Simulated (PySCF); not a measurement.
# BH3 (SMILES [H]B([H])[H]): BCCD(T)/6-31G

What is the energy change on altering one bond length of BH3 at BCCD(T)/6-31G? The job is set up through a Python script.

Program for the calculation: PySCF 2.14.0.

12 further runs of the same task are left out: 1 that didn't finish, 11 set aside as unsound or not needed.

## (1) The molecule

The species is BH3 (4 atoms), meant as a singlet with charge 0. SMILES: `[H]B([H])[H]`. Geometry: relaxed at GFN2-xTB.

Bond lengths: B1–H2 1.164 Å, B1–H3 1.165 Å, B1–H4 1.165 Å. Angles: H2–B1–H3 120.0°, H2–B1–H4 120.0°, H3–B1–H4 120.0°.

## (2) A single-point energy at BCCD(T)/6-31G

Contents of run.py:

```python
from pyscf import gto, cc
from pyscf.cc.bccd import bccd_kernel_

system = gto.M(
    atom='''
B      0.000113     0.000057    -0.002646
H      2.199396    -0.057296     0.028875
H     -1.049441     1.933965    -0.035243
H     -1.150087    -1.876725     0.009014
''',
    unit='bohr',
    verbose=3,
    basis='6-31g',
    max_memory=1860,
)

mf = system.RHF()
mf.conv_tol = 1e-10
mf.kernel()
if not mf.converged:
    mf = mf.newton().run(mf.mo_coeff, mf.mo_occ)

mycc = cc.CCSD(mf, frozen=1).run()
mycc = bccd_kernel_(mycc, diis=True)
e_t = mycc.ccsd_t()
e_final = mycc.e_tot + e_t
print('E = %.10f Eh' % e_final)
```

On the command line:

```bash
$ OMP_NUM_THREADS=1 python run.py
```

Output:

```text
converged SCF energy = -26.3760943405901
E(CCSD) = -26.44661024580943  E_corr = -0.07051590521932943
BCCD loop starts.

******** <class 'pyscf.cc.ccsd.CCSD'> ********
CC2 = 0
CCSD nocc = 3, nmo = 14
frozen orbitals 1
max_cycle = 50
direct = 0
conv_tol = 1e-07
conv_tol_normt = 1e-05
diis_space = 6
diis_start_cycle = 0
diis_start_energy_diff = 1e+09
Init E_corr(CCSD) = -0.0704962478676182
cycle = 1  E_corr(CCSD) = -0.0706497920521947  dE = -0.000153544185  norm(t1,t2) = 0.00649447
cycle = 2  E_corr(CCSD) = -0.0706275793920046  dE = 2.22126602e-05  norm(t1,t2) = 0.00127287
cycle = 3  E_corr(CCSD) = -0.0706105642452952  dE = 1.70151467e-05  norm(t1,t2) = 0.000410891
cycle = 4  E_corr(CCSD) = -0.0706063671883151  dE = 4.19705698e-06  norm(t1,t2) = 6.43212e-05
cycle = 5  E_corr(CCSD) = -0.0706059059411524  dE = 4.61247163e-07  norm(t1,t2) = 1.25956e-05
cycle = 6  E_corr(CCSD) = -0.0706058778246091  dE = 2.81165432e-08  norm(t1,t2) = 2.87526e-06
CCSD converged
E(CCSD) = -26.44659830043849  E_corr = -0.07060587782460914
BCC iter:    0  E:     -26.446598300438  dE:    1.195e-05  |t1|:    8.931e-04

******** <class 'pyscf.cc.ccsd.CCSD'> ********
CC2 = 0
CCSD nocc = 3, nmo = 14
frozen orbitals 1
max_cycle = 50
direct = 0
conv_tol = 1e-07
conv_tol_normt = 1e-05
diis_space = 6
diis_start_cycle = 0
diis_start_energy_diff = 1e+09
Init E_corr(CCSD) = -0.0705962819589506
cycle = 1  E_corr(CCSD) = -0.0705837731050736  dE = 1.25088539e-05  norm(t1,t2) = 0.000799217
cycle = 2  E_corr(CCSD) = -0.0705863064488233  dE = -2.53334375e-06  norm(t1,t2) = 0.000113366
cycle = 3  E_corr(CCSD) = -0.0705877830009113  dE = -1.47655209e-06  norm(t1,t2) = 2.82983e-05
cycle = 4  E_corr(CCSD) = -0.0705881483853771  dE = -3.65384466e-07  norm(t1,t2) = 3.95203e-06
cycle = 5  E_corr(CCSD) = -0.0705882306050219  dE = -8.22196448e-08  norm(t1,t2) = 7.33437e-07
CCSD converged
E(CCSD) = -26.44660032805258  E_corr = -0.07058823060502187
BCC iter:    1  E:     -26.446600328053  dE:   -2.028e-06  |t1|:    4.051e-05

******** <class 'pyscf.cc.ccsd.CCSD'> ********
CC2 = 0
CCSD nocc = 3, nmo = 14
frozen orbitals 1
max_cycle = 50
direct = 0
conv_tol = 1e-07
conv_tol_normt = 1e-05
diis_space = 6
diis_start_cycle = 0
diis_start_energy_diff = 1e+09
Init E_corr(CCSD) = -0.0705885640709808
cycle = 1  E_corr(CCSD) = -0.0705891325240804  dE = -5.684531e-07  norm(t1,t2) = 3.48024e-05
cycle = 2  E_corr(CCSD) = -0.0705890271419503  dE = 1.0538213e-07  norm(t1,t2) = 4.85951e-06
cycle = 3  E_corr(CCSD) = -0.0705889647264693  dE = 6.2415481e-08  norm(t1,t2) = 1.18196e-06
CCSD converged
E(CCSD) = -26.44660027820759  E_corr = -0.07058896472646928
BCC iter:    2  E:     -26.446600278208  dE:    4.984e-08  |t1|:    2.072e-07
CCSD(T) correction = -0.000783423954961711
E = -26.4473837022 Eh
```

It took 1 s on 1 thread of Arm Neoverse V1, shared host; peak memory 0.12 GiB.

## (3) The distorted shape at the same level

Contents of job.py:

```python
from pyscf import gto, cc
from pyscf.cc.bccd import bccd_kernel_

mol = gto.M(
    atom='''
B        0.999772      -1.842040       0.029650
H        2.163582      -1.872390       0.046330
H       -0.555340       1.023410      -0.018650
H        0.391112      -2.835190       0.035820
''',
    basis='6-31g',
    max_memory=1860,
    spin=0,
    verbose=3,
)

myscf = mol.RHF()
myscf.conv_tol = 1e-10
myscf.kernel()
if not myscf.converged:
    myscf = myscf.newton().run(myscf.mo_coeff, myscf.mo_occ)

mycc = cc.CCSD(myscf, frozen=1).run()
mycc = bccd_kernel_(mycc, diis=True)
e_t = mycc.ccsd_t()
e_tot = mycc.e_tot + e_t
print('E = %.10f Eh' % e_tot)
```

On the command line:

```bash
$ OMP_NUM_THREADS=1 python job.py
```

Output:

```text
converged SCF energy = -26.1218417533859
E(CCSD) = -26.28616862024074  E_corr = -0.1643268668548231
BCCD loop starts.

[... 25 lines left out ...]
CCSD converged
[... 27 lines left out ...]
CCSD converged
[... 24 lines left out ...]
CCSD converged
[... 3 lines left out ...]
******** <class 'pyscf.cc.ccsd.CCSD'> ********
CC2 = 0
CCSD nocc = 3, nmo = 14
frozen orbitals 1
max_cycle = 50
direct = 0
conv_tol = 1e-07
conv_tol_normt = 1e-05
diis_space = 6
diis_start_cycle = 0
diis_start_energy_diff = 1e+09
Init E_corr(CCSD) = -0.183535094810533
cycle = 1  E_corr(CCSD) = -0.183559116671558  dE = -2.4021861e-05  norm(t1,t2) = 0.00014262
cycle = 2  E_corr(CCSD) = -0.183540555726492  dE = 1.85609451e-05  norm(t1,t2) = 0.000109582
cycle = 3  E_corr(CCSD) = -0.18354754928356  dE = -6.99355707e-06  norm(t1,t2) = 8.88284e-05
cycle = 4  E_corr(CCSD) = -0.183547230692458  dE = 3.18591102e-07  norm(t1,t2) = 4.45348e-06
cycle = 5  E_corr(CCSD) = -0.183546876018046  dE = 3.54674413e-07  norm(t1,t2) = 1.86812e-06
cycle = 6  E_corr(CCSD) = -0.183546800691522  dE = 7.53265235e-08  norm(t1,t2) = 4.26985e-07
CCSD converged
E(CCSD) = -26.2865358287501  E_corr = -0.183546800691522
BCC iter:    3  E:     -26.286535828750  dE:    2.914e-07  |t1|:    4.626e-06
CCSD(T) correction = -0.00704817850623683
E = -26.2935840073 Eh
```

Wall time 1.4 s (1 thread of Arm Neoverse V1, shared host); peak memory 0.12 GiB.

## (4) Results

Level: BCCD(T)/6-31G, 1 core orbital frozen.

```
                                                         quantity         value
                                        first shape: total energy  -26.44738 Eh
          first shape: correlation energy (1 core orbital frozen)     -71.3 mEh
                                      first shape: (T) correction     -0.78 mEh
                                    distorted shape: total energy  -26.29358 Eh
      distorted shape: correlation energy (1 core orbital frozen)    -171.7 mEh
                                  distorted shape: (T) correction     -7.05 mEh
energy change with the B1–H3 bond stretched from 1.165 to 3.261 Å      4.185 eV
```

With the B1–H3 bond stretched from 1.165 to 3.261 Å the energy rises by 4.19 eV (97 kcal/mol). The first shape isn't relaxed at this level, so the change isn't measured from a minimum. A restricted reference can't describe the breaking bond well at this length. The triples (first shape) make up 1.1 % of the correlation energy. The triples (distorted shape) make up 4.1 % of the correlation energy.
